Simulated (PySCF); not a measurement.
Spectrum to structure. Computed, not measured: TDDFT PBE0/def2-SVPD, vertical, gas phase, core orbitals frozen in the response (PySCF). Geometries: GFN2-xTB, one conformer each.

```tsv
state	E (eV)	λ (nm)	f
S1	6.60	187.8	0.014
S2	6.84	181.3	0.076
S3	6.99	177.4	0.098
S4	7.20	172.1	0.0053
S5	7.36	168.5	0.065
S6	7.78	159.3	0.039
```

Question: Which candidate is it?
A. `OC[C@@H]1[C@H]2C[C@@H]12`
B. `O(CC=C=C)C`
C. `O[C@H]1C=CCC1`

Answer: C. Its S1 lies at 6.60 eV; the nearest of the others has S1 at 6.91 eV. S1 is HOMO-1→LUMO (77%), HOMO→LUMO (19%). Löwdin shares by element: HOMO carbon 77% or more (atoms not listed hold the other 23%); LUMO carbon 62% or more, oxygen 10% (atoms not listed hold the other 28%). At the same level the other candidates give, for their lowest levels:
- `OC[C@@H]1[C@H]2C[C@@H]12`: 6.91 eV (f 0.005); 7.12 eV (f 0.013); 7.28 eV (f 0.010); 7.48 eV (f 0.052); 7.59 eV (f 0.045); T1 6.71 eV; HOMO -7.38, LUMO 0.66 eV
- `C=C=CCOC`: 5.92 eV (f 0.000); 6.12 eV (f 0.001); 6.63 eV (f 0.016); 6.74 eV (f 0.022); 7.09 eV (f 0.037); T1 4.62 eV; HOMO -7.41, LUMO 0.17 eV
Triplets come from the Tamm–Dancoff approximation.

Without π bonds the low states may be Rydberg-like; a valence basis with one diffuse set may place them up to an eV too high.

Cost: 3 timed runs behind this (TDDFT PBE0/def2-SVPD; inputs of 14 atoms) needed 20 to 72 s of wall time each, on one thread of Arm Neoverse V1 or Intel Xeon at 2.5 GHz (where recorded). Some hosts were shared, so the times are rough.
